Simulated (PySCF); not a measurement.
Gas-phase reaction: 3 AlOH + 2 C3H6 (cyclic) + 6 H = 3 Al(CH3)2OH

Method: PySCF energies plus ideal-gas RRHO corrections (1 bar). S°(298 K) at PBE0/def2-TZVP differs from the NASA 1993 table for AlOH (+24 J/mol/K); whether the harmonic model or the table's entry is off was not settled. † marks an energy on the PBE0/def2-TZVP geometry and frequencies; other levels use their own. Open shells (unrestricted): H (multiplicity 2); the rest are closed-shell singlets. Methyl groups turn as free rotors in Al(CH3)2OH. Al(CH3)2OH: computed as isolated molecules; such fragments, hydroxides, amides, oligomers or adducts are transient or little studied in the gas. The harmonic model lacks anharmonicity and excited electronic states, which grow with temperature; levels with a mode under 35 cm⁻¹ are left out. Soft modes under 120 cm⁻¹ make the harmonic entropy rough for AlOH.

| level | ΔE electronic, kJ | ΔH°(298 K), kJ | ΔS°(298 K), J/K | ΔG°(2000 K), kJ |
|---|---|---|---|---|
| BLYP/def2-TZVP† | -2030 | -1920 | -849 | -144 |
| PBE/def2-TZVP† | -2020 | -1910 | -849 | -134 |
| PBE0/def2-SVP† | -2027 | -1917 | -849 | -141 |
| PBE0/def2-TZVP | -2049 | -1939 | -849 | -162 |
| r2SCAN/def2-TZVP† | -2140 | -2030 | -849 | -254 |
| LDA/def2-TZVP† | -2200 | -2091 | -849 | -314 |
| ωB97M-V/def2-TZVP† | -2084 | -1974 | -849 | -198 |
| ωB97X-V/def2-TZVP† | -2108 | -1999 | -849 | -222 |
ΔH° is lowest at LDA/def2-TZVP† and highest at PBE/def2-TZVP†. No reference value is set beside these.
